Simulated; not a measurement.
## Zinc-blende AgI (metastable phase)

Method: r²SCAN (PAW).

Run with plane-wave cutoff 600 eV, 10×10×10 k mesh, no spin polarisation, scalar-relativistic PAW data made under PBE.

Cell (relaxed at this level):

```
AgI
1.0
    0.00000     3.28817     3.28817
    3.28817     0.00000     3.28817
    3.28817     3.28817     0.00000
Ag I
1 1
Direct
  0.00000   0.00000   0.00000
  0.75000   0.75000   0.75000
```

```yaml
elastic constant C11: 32.6 GPa
elastic constant C12: 27.4 GPa
elastic constant C44: 7.66 GPa
Voigt–Reuss–Hill bulk modulus: 29.1 GPa
polycrystal shear modulus (Hill average): 4.98 GPa
young_modulus: 14.1 GPa
poisson_ratio: 0.419
```

Elastic constants are with the ions relaxed.

Spin–orbit coupling is not included.

Static lattice: no zero-point or thermal effects.

Cost on a shared machine: roughly 19 core-minutes.

The program is a quantum-chemistry and plane-wave code.
